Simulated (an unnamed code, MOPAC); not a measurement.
Molecule: F2 (charge 0, singlet). SMILES: FF
Structure (B3LYP-D3(BJ)/def2-TZVP (unnamed code) minimum search):
```
F
F 1 1.3965
```
Charge 0, spin multiplicity 1.

Wanted: vertical ionisation energy to the doublet, in eV. Conventions: non-relativistic; open shells spin-unrestricted; six Cartesian d functions in 6-31G* and its kin unless marked 5d; spin-orbit terms left out; each state is the SCF solution reached for its charge and spin. First-principles rows: single points at B3LYP-D3(BJ) geometries (unnamed code). Semi-empirical rows: differences of heats of formation at the shared geometry for vertical values.

| species | coefficient | E at B3LYP/6-31G* (unnamed code), Eh | E at wB97X-V/def2-TZVPD (unnamed code), Eh | heat of formation at MNDO (MOPAC), kcal/mol |
|---|---|---|---|---|
| charge 1, doublet | +1 | -198.92854 | -198.94849 | 382.01 |
| charge 0, singlet | -1 | -199.49821 | -199.52991 | 21.53 |

Measured values: CCCBDB table in ASE; they hold spin-orbit and core effects.  Value to compare with, the measured value: 15.70 eV. This is the adiabatic threshold. The vertical energy lies somewhat higher, since the bond shortens in the cation, so the small differences below are not errors of the vertical energy and don't rank the levels. 1 Eh = 27.2114 eV and 1 eV = 23.0605 kcal/mol.

Work the quantity out at each level, and compare with the measured value.


- B3LYP/6-31G*: the sum of coefficient times E is 0.56967 Eh, or 15.502 eV. Result: 15.50 eV. Its difference from the measured adiabatic value is -0.20 eV.
- wB97X-V/def2-TZVPD: the sum of coefficient times E is 0.58142 Eh, or 15.821 eV. Result: 15.82 eV. Its difference from the measured adiabatic value is 0.12 eV.
- MNDO: the sum of coefficient times heat of formation is 360.48 kcal/mol, or 15.63 eV. Its difference from the measured adiabatic value is -0.07 eV.
